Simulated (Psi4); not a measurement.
# NH3 (ammonia) at MP2/6-311+G(d,p) (density fitting with cc-pvtz-jkfit, density fitting for correlation, sweep point 4)

Aim: the vertical singlet–triplet gap of NH3 (ammonia) at MP2/6-311+G** (density fitting with cc-pvtz-jkfit, density fitting for correlation, sweep point 4), from 2 runs. 

The calculation is run with Psi4 1.11.

2 further runs of the same task are left out: 2 set aside as unsound or not needed.

## 1. Starting point

The species is NH3 (4 atoms), meant as a singlet with charge 0. As SMILES, `N`. The coordinates come from a PBE0-D4/def2-TZVP relaxation.

Bond lengths: N1–H2 1.013 Å, N1–H3 1.013 Å, N1–H4 1.013 Å. Angles: H2–N1–H3 107.1°, H2–N1–H4 107.1°, H3–N1–H4 107.1°.

## 2. The energy at MP2/6-311+G(d,p) (density fitting with cc-pvtz-jkfit, density fitting for correlation, sweep point 4)

Contents of input.in:

```
memory 1600 MB

molecule {
  0 1
  N     -0.13211075     0.47142998     0.20962732
  H      0.92685397    -0.57035714     1.41574502
  H     -1.67709414    -0.57058391    -0.22470733
  H      0.88235092     0.66949217    -1.40066500
  units bohr
  symmetry c1
}

set globals {
  basis 6-311+G**
  puream true
  scf_type df
  num_frozen_docc 1
  df_basis_scf cc-pvtz-jkfit
}

energy_value = energy('mp2')
```

The run is started by

```bash
$ psi4 input.in input.out -n 1
```

input.out:

```text
[...]
  Running in c1 symmetry.
[...]
  Nuclear repulsion =   11.949539017705407
[...]
  Multiplicity = 1
[...]
  Nalpha       = 5
  Nbeta        = 5
[...]
    Number of basis functions: 40
[...]
   @DF-RHF iter   1:   -56.12254895484268   -4.56874e-01   1.12123e-02 DIIS/ADIIS
[...]
   @DF-RHF iter  10:   -56.21425979414591   -4.31299e-12   6.94260e-09 DIIS
[...]
    Orbital Energies [Eh]
    ---------------------
    Doubly Occupied:
       1A    -15.541699     2A     -1.143280     3A     -0.630827
       4A     -0.630822     5A     -0.427084
[...]
  @DF-RHF Final Energy:   -56.21425979414591
   => Energetics <=
    Nuclear Repulsion Energy =             11.9495390177054066
    One-Electron Energy =                 -99.5801743149307583
    Two-Electron Energy =                  31.4163755030794434
    Total Energy =                        -56.2142597941459101
[...]
 Multipole Moments:
 ------------------------------------------------------------------------------------
     Multipole            Electronic (a.u.)      Nuclear  (a.u.)        Total (a.u.)
 ------------------------------------------------------------------------------------
 L = 1.  Multiply by 2.5417464519 to convert [e a0] to [Debye]
 Dipole X            :         -0.0389549            0.2156503            0.1766953
 Dipole Y            :          0.1389890           -0.7695439           -0.6305549
 Dipole Z            :          0.0618035           -0.3421840           -0.2803805
 Magnitude           :                                                    0.7123440
[...]
```

It took 3.6 s on 1 thread of Intel Xeon at 2.70GHz, shared host; peak memory 0.19 GiB.

## 3. The triplet at the same level

Contents of job.in:

```
memory 1600 mb

molecule {
  0 3
  N     -0.13211075     0.47142998     0.20962732
  H      0.92685397    -0.57035714     1.41574502
  H     -1.67709414    -0.57058391    -0.22470733
  H      0.88235092     0.66949217    -1.40066500
  units bohr
  symmetry c1
}

set reference uhf
set puream true
set scf_type df
set num_frozen_docc 1
set df_basis_scf cc-pvtz-jkfit
set maxiter 100

e_tot = energy('mp2/6-311+G**')
print_variables()
```

The run is started by

```bash
$ psi4 -i job.in -o job.out -n 1
```

job.out:

```text
[...]
  Running in c1 symmetry.
[...]
  Nuclear repulsion =   11.949539017705407
[...]
  Multiplicity = 3
[...]
  Nalpha       = 6
  Nbeta        = 4
[...]
    Number of basis functions: 40
[...]
   @DF-UHF iter   1:   -55.97852581101030   -3.12851e-01   5.20361e-03 ADIIS/DIIS
[...]
   @DF-UHF iter  13:   -56.00807526500841   -1.52056e-12   3.74957e-09 DIIS
[...]
   @S^2 Observed:                2.006623864E+00
[...]
    Orbital Energies [Eh]
    ---------------------
    Alpha Occupied:
       1A    -15.750584     2A     -1.357469     3A     -0.793533
       4A     -0.793529     5A     -0.717296     6A     -0.141063
    Alpha Virtual:
       7A      0.104403     8A      0.104404     9A      0.116134
      10A      0.203666    11A      0.203667    12A      0.250259
      13A      0.565852    14A      0.565855    15A      0.721559
      16A      0.815903    17A      0.815905    18A      0.824403
      19A      0.990315    20A      1.229664    21A      1.229676
      22A      1.687645    23A      1.697148    24A      1.838785
      25A      1.838796    26A      2.080634    27A      2.080642
[...]
  @DF-UHF Final Energy:   -56.00807526500841
   => Energetics <=
    Nuclear Repulsion Energy =             11.9495390177054066
    One-Electron Energy =                 -97.9272781678047011
    Two-Electron Energy =                  29.9696638850908883
    Total Energy =                        -56.0080752650084079
  UHF NO Occupations:
  HONO-2 :    4  A 1.9979987
  HONO-1 :    5  A 1.0000000
[...]
 Multipole Moments:
 ------------------------------------------------------------------------------------
     Multipole            Electronic (a.u.)      Nuclear  (a.u.)        Total (a.u.)
 ------------------------------------------------------------------------------------
 L = 1.  Multiply by 2.5417464519 to convert [e a0] to [Debye]
 Dipole X            :         -0.4172642            0.2156503           -0.2016139
 Dipole Y            :          1.4889951           -0.7695439            0.7194512
 Dipole Z            :          0.6620936           -0.3421840            0.3199096
 Magnitude           :                                                    0.8127732
[...]
```

It took 3.3 s on 1 thread of Intel Xeon at 2.70GHz, shared host; peak memory 0.19 GiB.

## 4. Results

Level: MP2/6-311+G** (density fitting with cc-pvtz-jkfit, density fitting for correlation, sweep point 4), 1 core orbital frozen.

| quantity | value |
| --- | --- |
| singlet: total energy | -56.41529 Eh |
| singlet: HOMO energy (Hartree–Fock orbitals) | -11.62 eV |
| singlet: LUMO energy (Hartree–Fock orbitals) | 2.70 eV |
| singlet: HOMO–LUMO gap (Hartree–Fock orbitals) | 14.32 eV |
| singlet: correlation energy (1 core orbital frozen) | -201.0 mEh |
| triplet: total energy | -56.17357 Eh |
| triplet: HOMO energy (Hartree–Fock orbitals) (highest over α and β) | -3.84 eV |
| triplet: LUMO energy (Hartree–Fock orbitals) (lowest over α and β) | -1.05 eV |
| triplet: correlation energy (1 core orbital frozen) | -165.5 mEh |
| triplet: ⟨S²⟩ of the reference determinant | 2.007 |
| vertical energy of the triplet above the singlet | 6.578 eV |

At this shape the triplet lies 6.58 eV (152 kcal/mol) above the singlet.
